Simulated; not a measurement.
Job for the program: R-BLYP/def2-TZVPPD on CH2F2 (SMILES FCF) with ghost functions. Files ending in .json are basis or fitting sets from the Basis Set Exchange.

Input:
```yaml
crystal:
  periodic: [false, false, false]
  atoms:
    - {symbol: F, position_ang: [-1.04526284, -0.46922664, 3.61032876]}
    - {symbol: C, position_ang: [0.27746495, -0.36392727, 3.27586727]}
    - {symbol: F, position_ang: [0.72685780, 0.85499955, 3.70433899]}
    - {symbol: H, position_ang: [0.36792515, -0.41298923, 2.19000686]}
    - {symbol: H, position_ang: [0.82764419, -1.13871956, 3.81328317]}
basis:
  gaussian:
    orbitals: def2-TZVPPD.json
    ghost_atoms:
      - {symbol: N, position_ang: [-0.00899791, -0.09882619, -0.11896574]}
      - {symbol: H, position_ang: [-1.02158851, -0.08224058, -0.17192577]}
      - {symbol: H, position_ang: [0.31877598, 0.83279346, -0.34891244]}
      - {symbol: H, position_ang: [0.32127543, -0.72331527, -0.84607353]}
hamiltonian:
  xc: {name: BLYP}
scf: {lower_state_search: off}
```

It printed:

```
WARN dft: RAYON_NUM_THREADS=2 ignored (pool sized by the plan → 2); use --threads N
Functional definition: BLYP
these checks for a lower state are left out or cut short: stability, starts, cluster_reference, orbital_swaps, neighbouring_geometries, increment
integrals: 0.12 GiB planned
1019 factors; their error is unknown
mean field: 0.99 GiB planned
mean field evaluation 1: about -6502.9270 eV, gradient 3.7e1 eV
mean field evaluation 2: about -6500.6167 eV, gradient 5.5e1 eV
mean field evaluation 4: about -6505.2713 eV, gradient 3.2e0 eV
mean field evaluation 8: about -6505.2696 eV, gradient 6.8e-2 eV
mean field evaluation 16: about -6505.2696 eV, gradient 7.1e-6 eV
mean field -6505.26957045 eV, -239.0642472839 hartree, gradient 7.1e-6 eV, S^2 0.000000; 0 other end points of the search recorded, 0 dependent functions left out
reference -6505.26989011 eV, -239.0642590313 hartree; 13, 13 occupied and 226, 226 virtual orbitals, 1019 factors
Total energy: -6505.26989011 eV, -239.0642590313 hartree
Checks for a lower state left out: stability, starts, cluster_reference, orbital_swaps, neighbouring_geometries, increment
```

The run converged.

Cost: around 2.3 core-seconds (rough).
